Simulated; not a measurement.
Reactions of `Oc1cccs1`.

Isolated molecules relaxed with PBE0-D4/def2-TZVP; ΔE leaves out vibrations. CCSD(T)/CBS is the MP2 limit (def2-TZVPP, def2-QZVPP) plus CCSD(T) − MP2 in def2-TZVPP, frozen cores. This one scheme is used for every species, atoms too. No spin–orbit coupling; open shells (•) take unrestricted orbitals. Spin–orbit coupling would lower the free atoms: a little for C, O, S. One conformer a species, not always the lowest.

| reaction | CCSD(T)/CBS(def2) (kJ/mol) |
| --- | --- |
| `Oc1cccs1` → `O=C1CC=CS1` | -16 |
| `Oc1cccs1` → `CC#COC=S` | 250 |
| `Oc1cccs1` → `C=CSC#CO` | ? |
| `Oc1cccs1` → 4 C• + 4 H• + O• + S• | 4429 |
| `Oc1cccs1` + H–F → `Fc1cccs1` + H₂O | 18 |
| `Oc1cccs1` + HCl → `Clc1cccs1` + H₂O | ? |
| `Oc1cccs1` → `Oc1ccsc1` | -12 |

Fill in the missing values. (Best estimate.)

The program gave: `Oc1cccs1` → `C=CSC#CO`: +254.2 kJ/mol; `Oc1cccs1` + HCl → `Clc1cccs1` + H₂O: -17.6 kJ/mol.

Largest T1 diagnostic: 0.016, for `O=C1CC=CS1`.

Wall-clock times of runs on species here: CCSD(T)/def2-TZVPP single point (10 runs), 0.25 s to 4.8 min each. They ran on 2 to 4 threads of various Arm Neoverse and Intel Xeon processors (where recorded), plus one NVIDIA H100 GPU for one of the runs. Some shared hosts and GPUs; development build.
